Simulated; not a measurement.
fcc Ag was calculated with PBE (plane waves, PAW).

A relaxed, unreconstructed slab of the (100) face has 6 atoms, two equal faces of 8.599 Å² each and an energy of -45542.4464 eV. A bulk cell of 2 atoms with the same orientation and in-plane k mesh has -15181.1130 eV. Energies are extrapolated to zero smearing.

Settings: plane-wave cutoff 500 eV, 18×18×1 k mesh (along the axes of the cell as run), Fermi–Dirac smearing 0.1 eV, scalar-relativistic PAW data made under PBE.

Worked out: γ = (E_slab − N E_bulk per atom)/2A = [-45542.4464 − 6 × (-15181.1130/2)]/(2 × 8.599) = 0.0519 eV/Å². With 16.022 J/m² per eV/Å² this is 0.83 J/m², or 0.45 eV per surface cell and face.
